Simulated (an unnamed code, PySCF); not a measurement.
Molecule: C$_{6}$H$_{11}$ (charge 0, doublet). It need not be the lowest isomer of its formula. 
Geometry from a B3LYP-D3(BJ)/def2-TZVP (unnamed code) optimisation:
```xyz
17

C      2.6864    -0.0685    -0.5357
C      1.1874    -0.2220    -0.7806
C      0.3529     0.2144     0.3793
C     -1.0361     0.1197     0.4428
C     -1.7317     0.5523     1.5518
C     -1.7895    -0.4677    -0.7270
H      2.9436     0.9730    -0.3311
H      3.2650    -0.3926    -1.4018
H      3.0044    -0.6640     0.3228
H      0.9622    -1.2667    -1.0310
H      0.9051     0.3460    -1.6778
H      0.8691     0.6436     1.2321
H     -2.8091     0.4815     1.6067
H     -1.2147     0.9766     2.4026
H     -2.8628    -0.4712    -0.5424
H     -1.4756    -1.4958    -0.9225
H     -1.6040     0.1004    -1.6417
```
Charge 0, spin multiplicity 2.
Markedly spin-contaminated UHF reference, which strains HF, MP2 and, less, CCSD(T): C=C(C)[CH]CC.

Quantity: enthalpy of formation at 298 K (from the atomisation energy, B3LYP-D3(BJ)/def2-TZVP harmonic zero-point and thermal terms from PySCF, and the atoms' enthalpies of formation in the G2/97 table; no spin-orbit terms, and no core term in the frozen-core levels), in kcal/mol. Valence correlation only, unless marked. Open shells are spin-unrestricted. Spin-orbit coupling is left out. Non-relativistic. The coupled-cluster limit lacks core correlation, which all-electron functionals hold. CBS marks a two-point X^-3 extrapolation of the correlation energy; Hartree-Fock from the larger set. The bracket is a focal-point correction in the basis named.

| level | program | enthalpy of formation at 298 K (kcal/mol) | minus last row |
|---|---|---|---|
| SVWN5/def2-TZVPD | unnamed code | -201.0 | -225.7 |
| r2SCAN-D3(BJ)/def2-TZVPD | unnamed code + dftd3 | 13.4 | -11.3 |
| PBE0/def2-SVP | unnamed code | -4.7 | -29.4 |
| PBE0/def2-TZVP | unnamed code | 12.5 | -12.2 |
| BHLYP-D4/def2-TZVPD | unnamed code + dftd4 | 55.6 | 30.9 |
| BHLYP/def2-TZVPD | unnamed code | 64.0 | 39.3 |
| r2SCANh-D4/def2-TZVPD | unnamed code + dftd4 | 19.9 | -4.8 |
| SCS-MP2/cc-pVTZ | unnamed code | 56.3 | 31.6 |
| CCSD(T) with core electrons/cc-pwCVTZ | unnamed code | 52.1 | 27.4 |
| RI-MP2/CBS(cc-pVTZ,cc-pVQZ)+[CCSD(T)-MP2]/cc-pVTZ | unnamed code | 24.7 | 0.0 |
